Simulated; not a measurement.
# Redistribution: C2H2ClF + C3H7F → C2H2F2 + C3H7Cl

Species: C2H2ClF (1-chloro-2-fluoroethylene) `F/C=C/Cl`, singlet; C3H7F (2-fluoropropane) `CC(C)F`, singlet; C2H2F2 (1,2-difluoroethene) `F/C=C/F`, singlet; C3H7Cl (2-chloropropane) `CC(C)Cl`, singlet. The partners trade Cl for F; both sit on C, so the bond types are kept.

Shapes, held fixed at every level: PBE0-D4/def2-TZVP. Programs: an electronic-structure code. The zero-point and thermal change to 298 K, harmonic and unscaled (PBE0-D4/def2-TZVP), is +0.5 kJ/mol.

Estimate ΔH(298 K) of this reaction.

The highest level, CCSD(T)/CBS estimate, gives ΔH(298 K) = +14.6 kJ/mol; the levels span +12.0 to +15.3. The column of differences is taken from that level and isn't an error. No measured value is set beside it here. The CBS estimate extrapolates MP2 from def2-TZVPP and def2-QZVPP and adds CCSD(T) − MP2 in the triple-zeta set, cores frozen. Core time is wall time times threads, on shared x86 and Arm servers, and rough.

```tsv
level	kind	ΔH(298 K) (kJ/mol)	less CCSD(T)/CBS estimate	core time (sum over the molecules)
B3LYP-D4/def2-TZVPP	global hybrid	+14.9	+0.3	29 s
BHLYP-D4/def2-TZVPP	global hybrid	+15.3	+0.7	19 s
wB97M-V/def2-TZVPP	range-separated hybrid	+14.8	+0.2	69 s
MP2/def2-SVP	perturbation theory	+12.0	-2.6	–
CCSD(T)/def2-SVP	coupled cluster or CI	+12.0	-2.6	22 s
CCSD(T)/def2-TZVPP	coupled cluster or CI	+14.5	-0.1	17 min
CCSD/def2-TZVPP	coupled cluster or CI	+15.1	+0.5	–
CCSD(T)/CBS estimate	coupled cluster or CI	+14.6	0.0	20 min
```

Timing: 24 of the runs behind this (inputs of 6 to 11 atoms) took 0.6 s to 6.8 min of wall time each (median 5.4 s), on 2 to 4 threads of Arm Neoverse V1 or Intel Xeon Platinum 8488C (where recorded). Among them: BHLYP-D4/def2-TZVPP single point (4 runs), 0.65 to 4.2 s each; PBE0-D4/def2-TZVP vibrational analysis (4 runs), 17 s to 3.4 min each. This isn't a like-for-like benchmark. Some hosts were shared with other jobs. The program was a development build.
